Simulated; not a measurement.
**Molecular dynamics of C$_{2}$H$_{3}$NO**

Input:

```yaml
crystal:
  periodic: [false, false, false]
  atoms:
    - { symbol: "N", position_ang: [-0.524416, 0.967336, -0.484146] }
    - { symbol: C, position_ang: [0.451964, 0.14836, 0.271606] }
    - { symbol: C, position_ang: [0.58221, -1.163245, 0.130418] }
    - { symbol: O, position_ang: [0.723899, -2.359394, -0.05089] }
    - { symbol: H, position_ang: [-1.104921, 0.298717, -1.057188] }
    - { symbol: H, position_ang: [-1.211484, 1.349194, 0.223887] }
    - { symbol: H, position_ang: [1.143849, 0.691033, 0.920614] }
magnetization:
  spin_polarized: true
basis:
  gaussian: { orbitals: STO-3G }
hamiltonian:
  xc: cam_b3lyp
  dispersion: d4
md:
  timestep: 0.5
  n_steps: 100
  ensemble: nve
  temperature: 1500.0
  initial_velocities: maxwell_boltzmann
  seed: 343058
  masses: [{ species: H, mass: 2.014 }]
```

Run as:

```bash
$ dft run input.yaml --threads 1 --pin off --max-ram 2048MiB --backend cpu --events-out ev --progress --plain --runs-dir out
```

It starts from a relaxed structure.

Output, in part (step lines, the closing report, with atoms numbered from 0):

```
md step     0: t =     0.00 fs  T =  1500.0 K  F+E_penalty+E_count = -5580.25463466 eV  E_kin = 0.969450 eV  conserved = -5579.28518466 eV  (27 SCF iters)
[... lines left out ...]
Total energy: -5579.55958425 eV, -205.0450327597 hartree
Atom 0 at    -0.567914     0.754573    -0.504360 Å, force     0.329145    -1.131980     0.356263 eV/Å
Atom 1 at     0.643423     0.257267     0.369086 Å, force    -1.264572    -2.466353    -0.780561 eV/Å
Atom 2 at     0.747467    -1.091081     0.271638 Å, force    -1.262831     1.666317    -0.678585 eV/Å
Atom 3 at     0.456528    -2.182790    -0.180047 Å, force     0.641196    -0.708260     0.348312 eV/Å
Atom 4 at    -0.723581    -0.072158    -1.201666 Å, force     0.634903     1.122115     0.536630 eV/Å
Atom 5 at    -1.511106     0.642981     0.031026 Å, force     1.271215     0.287921     0.355019 eV/Å
Atom 6 at     1.361255     0.765058     1.001005 Å, force    -0.349056     1.230241    -0.137079 eV/Å
Dipole moment:    -0.102541    -0.159082     0.148652 e Å
```

The steps, from the saved trajectory:

| time (fs) | T (K) | potential energy less start (eV) | conserved less start (meV/atom) |
| --- | --- | --- | --- |
| 0.0 | 1500 | 0.000 | 0.00 |
| 1.5 | 1402 | 0.064 | 0.06 |
| 3.0 | 1187 | 0.204 | 0.15 |
| 4.5 | 975 | 0.340 | 0.15 |
| 6.0 | 794 | 0.458 | 0.16 |
| 7.5 | 651 | 0.550 | 0.20 |
| 9.0 | 601 | 0.582 | 0.22 |
| 10.5 | 677 | 0.533 | 0.19 |
| 12.0 | 832 | 0.432 | 0.12 |
| 13.5 | 958 | 0.351 | 0.06 |
| 15.0 | 985 | 0.334 | 0.10 |
| 16.5 | 963 | 0.348 | 0.15 |
| 18.0 | 965 | 0.347 | 0.14 |
| 19.5 | 978 | 0.338 | 0.10 |
| 21.0 | 948 | 0.357 | 0.09 |
| 22.5 | 854 | 0.418 | 0.11 |
| 24.0 | 723 | 0.503 | 0.14 |
| 25.5 | 596 | 0.586 | 0.14 |
| 27.0 | 483 | 0.659 | 0.15 |
| 28.5 | 402 | 0.711 | 0.18 |
| 30.0 | 394 | 0.716 | 0.18 |
| 31.5 | 458 | 0.674 | 0.15 |
| 33.0 | 564 | 0.606 | 0.14 |
| 34.5 | 691 | 0.524 | 0.12 |
| 36.0 | 796 | 0.456 | 0.08 |
| 37.5 | 822 | 0.439 | 0.07 |
| 39.0 | 751 | 0.485 | 0.10 |
| 40.5 | 630 | 0.564 | 0.14 |
| 42.0 | 519 | 0.635 | 0.16 |
| 43.5 | 437 | 0.688 | 0.14 |
| 45.0 | 367 | 0.733 | 0.14 |
| 46.5 | 312 | 0.769 | 0.17 |
| 48.0 | 309 | 0.771 | 0.19 |
| 49.5 | 385 | 0.722 | 0.18 |

All steps were run. The conserved energy stayed within 0.22 meV per atom of its start (net change 0.17 meV per atom), so the integration is sound. A run of 0.05 ps of so small a system gives no equilibrium averages. Limits of this set-up: minimal basis.

The same pairs are bonded in the first frame and the last. Pairs count as bonded within 1.25 times the sum of covalent radii (0.12 Å more for H–H).

Last frame:

```xyz
7
Properties=species:S:1:pos:R:3
N -0.568 0.755 -0.504
C 0.643 0.257 0.369
C 0.748 -1.091 0.272
O 0.457 -2.183 -0.180
H -0.724 -0.072 -1.202
H -1.511 0.643 0.031
H 1.361 0.765 1.001
```

Run time: 7.4 min on 1 CPU thread of a shared host.
